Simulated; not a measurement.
Program: an electronic-structure code.

Input file:

```yaml
crystal:
  periodic: [false, false, false]
  atoms:
    - { symbol: C, position_ang: [-0.345701, 0.834728, 0.902596] }
    - { symbol: C, position_ang: [0.180674, -0.442774, 0.271765] }
    - { symbol: S, position_ang: [1.953374, -0.357935, -0.257799] }
    - { symbol: C, position_ang: [-0.567608, -0.874854, -0.981721] }
    - { symbol: O, position_ang: [-1.353246, -0.165997, -1.579022] }
    - { symbol: H, position_ang: [0.280341, 1.140614, 1.761552] }
    - { symbol: H, position_ang: [-0.36003, 1.654681, 0.158784] }
    - { symbol: H, position_ang: [-1.389027, 0.690524, 1.250996] }
    - { symbol: H, position_ang: [0.186863, -1.295434, 0.986398] }
    - { symbol: H, position_ang: [1.765809, 0.665171, -1.141388] }
    - { symbol: H, position_ang: [-0.286149, -1.905823, -1.351459] }
basis:
  gaussian: { orbitals: def2-SVP }
hamiltonian:
  xc: pbe
  dispersion: d4
neb:
  order_check: false
  images: 7
  f_tol: 0.05
  max_iterations: 8
  initial_path: idpp
  optimiser: lbfgs
  climbing: true
  final_atoms:
    - { symbol: C, position_ang: [-0.345701, 0.834728, 0.902596] }
    - { symbol: C, position_ang: [0.180674, -0.442774, 0.271765] }
    - { symbol: S, position_ang: [1.953374, -0.357935, -0.257799] }
    - { symbol: C, position_ang: [-0.567608, -0.874854, -0.981721] }
    - { symbol: O, position_ang: [-1.353246, -0.165997, -1.579022] }
    - { symbol: H, position_ang: [0.280341, 1.140614, 1.761552] }
    - { symbol: H, position_ang: [-0.36003, 1.654681, 0.158784] }
    - { symbol: H, position_ang: [-1.389027, 0.690524, 1.250996] }
    - { symbol: H, position_ang: [0.186863, -1.295434, 0.986398] }
    - { symbol: H, position_ang: [1.765809, 0.665171, -1.141388] }
    - { symbol: H, position_ang: [-0.286149, -1.905823, -1.351459] }
```

Run as:

```bash
$ dft run input.yaml --threads 2 --pin off --max-ram 3072MiB --backend cpu --events-out ev --progress --plain --runs-dir out
```

Question: What happens when this is run?

Answer: The program refused the input.

```
Error: invalid value for `neb.final_atoms`: is identical to crystal.atoms — the two endpoints must differ for a path to exist
```

Timing: the PBE-D4/def2-SVP path search behind this (11 atoms in its input) lasted 0.03 s of wall time on 2 threads of Arm Neoverse V1. The host was shared, and the program was a development build.
